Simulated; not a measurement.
Born–Oppenheimer molecular dynamics of H₇NSSi (10 atoms, charge 0, multiplicity 1). It starts at the highest image of a converged band. Of that band: A structure lower than the last end lies on the path between it and the top, so the climb from that side starts below the end, which may itself be a saddle point or a shallow side well. A vibrational analysis at the climbing image gives one clearly imaginary mode, 224i cm⁻¹: a first-order saddle point.

These are results of an electronic-structure code, UKS PBE0/def2-SVP, not measurements.

```
ensemble                      : NVE (velocity Verlet)
time step                     : 0.5 fs
steps asked                   : 200
starting velocities drawn for : 300 K
seed                          : 4611
```

Frames 0.5 fs apart, positions in Å.

Velocities at 15 fs (Å/ps):

```
Si 2.40 1.35 -0.04
S -1.26 -1.11 0.76
H -8.49 2.77 25.12
H 4.21 11.59 18.30
H -12.28 -22.17 -0.88
H -5.32 -0.91 -17.26
N 0.46 1.72 -2.67
H -0.60 1.51 -2.88
H -5.31 1.36 -19.62
H -5.53 -20.62 11.11
```

```xyz
10
Properties=species:S:1:pos:R:3 time_fs=15 energy_less_start_eV=0.121 T=184
Si -0.748 -0.701 0.181
S 1.696 -0.010 1.366
H -1.957 -0.861 -0.738
H -0.087 -2.013 0.027
H -1.295 0.058 1.325
H 1.077 0.510 -0.544
N 0.132 0.507 -1.036
H 1.341 1.102 2.045
H 0.193 0.083 -1.995
H -0.203 1.453 -1.066
10
Properties=species:S:1:pos:R:3 time_fs=15.5 energy_less_start_eV=0.132 T=174
Si -0.747 -0.700 0.181
S 1.696 -0.011 1.366
H -1.961 -0.860 -0.725
H -0.085 -2.008 0.036
H -1.301 0.046 1.324
H 1.075 0.510 -0.552
N 0.133 0.508 -1.037
H 1.341 1.103 2.043
H 0.190 0.084 -2.004
H -0.207 1.444 -1.060
10
Properties=species:S:1:pos:R:3 time_fs=16 energy_less_start_eV=0.138 T=168
Si -0.745 -0.699 0.181
S 1.695 -0.011 1.367
H -1.965 -0.858 -0.712
H -0.082 -2.002 0.046
H -1.308 0.035 1.325
H 1.073 0.510 -0.560
N 0.133 0.508 -1.039
H 1.340 1.104 2.041
H 0.186 0.088 -2.010
H -0.211 1.437 -1.055
10
Properties=species:S:1:pos:R:3 time_fs=16.5 energy_less_start_eV=0.134 T=172
Si -0.744 -0.698 0.181
S 1.694 -0.012 1.367
H -1.970 -0.857 -0.699
H -0.080 -1.998 0.057
H -1.315 0.023 1.326
H 1.073 0.510 -0.567
N 0.133 0.508 -1.040
H 1.339 1.105 2.039
H 0.183 0.093 -2.014
H -0.218 1.433 -1.051
10
Properties=species:S:1:pos:R:3 time_fs=17 energy_less_start_eV=0.119 T=186
Si -0.743 -0.697 0.181
S 1.694 -0.013 1.367
H -1.974 -0.856 -0.687
H -0.077 -1.994 0.068
H -1.322 0.011 1.328
H 1.073 0.511 -0.572
N 0.134 0.508 -1.043
H 1.338 1.106 2.037
H 0.179 0.101 -2.014
H -0.226 1.433 -1.047
10
Properties=species:S:1:pos:R:3 time_fs=17.5 energy_less_start_eV=0.098 T=206
Si -0.742 -0.696 0.181
S 1.693 -0.013 1.368
H -1.978 -0.855 -0.675
H -0.073 -1.992 0.079
H -1.329 -0.002 1.331
H 1.075 0.513 -0.577
N 0.134 0.507 -1.045
H 1.336 1.107 2.035
H 0.175 0.110 -2.012
H -0.235 1.436 -1.043
10
Properties=species:S:1:pos:R:3 time_fs=18 energy_less_start_eV=0.078 T=225
Si -0.740 -0.695 0.180
S 1.692 -0.014 1.368
H -1.983 -0.855 -0.663
H -0.070 -1.990 0.090
H -1.337 -0.014 1.335
H 1.078 0.515 -0.581
N 0.135 0.506 -1.047
H 1.335 1.109 2.032
H 0.170 0.121 -2.009
H -0.246 1.441 -1.040
10
Properties=species:S:1:pos:R:3 time_fs=18.5 energy_less_start_eV=0.067 T=236
Si -0.739 -0.694 0.180
S 1.692 -0.015 1.368
H -1.987 -0.854 -0.652
H -0.066 -1.989 0.102
H -1.344 -0.026 1.340
H 1.083 0.517 -0.583
N 0.135 0.504 -1.050
H 1.333 1.110 2.030
H 0.165 0.132 -2.004
H -0.257 1.447 -1.037
10
Properties=species:S:1:pos:R:3 time_fs=19 energy_less_start_eV=0.068 T=235
Si -0.737 -0.693 0.180
S 1.691 -0.015 1.369
H -1.992 -0.854 -0.642
H -0.062 -1.989 0.114
H -1.352 -0.038 1.346
H 1.087 0.520 -0.585
N 0.136 0.503 -1.052
H 1.331 1.111 2.027
H 0.160 0.144 -2.000
H -0.268 1.454 -1.034
10
Properties=species:S:1:pos:R:3 time_fs=19.5 energy_less_start_eV=0.080 T=224
Si -0.736 -0.692 0.180
S 1.690 -0.016 1.369
H -1.996 -0.854 -0.633
H -0.058 -1.990 0.126
H -1.359 -0.050 1.353
H 1.093 0.523 -0.586
N 0.136 0.501 -1.055
H 1.329 1.113 2.023
H 0.155 0.157 -1.996
H -0.278 1.459 -1.032
10
Properties=species:S:1:pos:R:3 time_fs=20 energy_less_start_eV=0.097 T=208
Si -0.734 -0.690 0.180
S 1.689 -0.017 1.369
H -2.001 -0.854 -0.625
H -0.054 -1.992 0.138
H -1.366 -0.061 1.360
H 1.099 0.527 -0.587
N 0.136 0.500 -1.057
H 1.326 1.114 2.020
H 0.149 0.168 -1.995
H -0.288 1.462 -1.030
10
Properties=species:S:1:pos:R:3 time_fs=20.5 energy_less_start_eV=0.111 T=194
Si -0.733 -0.689 0.180
S 1.689 -0.017 1.369
H -2.005 -0.854 -0.618
H -0.050 -1.995 0.150
H -1.373 -0.072 1.369
H 1.104 0.531 -0.587
N 0.136 0.498 -1.059
H 1.324 1.115 2.016
H 0.144 0.179 -1.998
H -0.296 1.463 -1.028
```

Of the whole run (100 fs, mean temperature of the second half 270 K): The conserved energy stayed within 0.2 meV per atom of its start (net change 0.19 meV per atom), so the integration is sound. A run of 0.1 ps of so small a system gives no equilibrium averages. The orbitals were unrestricted but ended closed-shell.

The run took 6 min on 2 threads of Intel(R) Xeon(R) Platinum 8488C (Sapphire Rapids), on a shared host, peak memory 0.23 GiB.
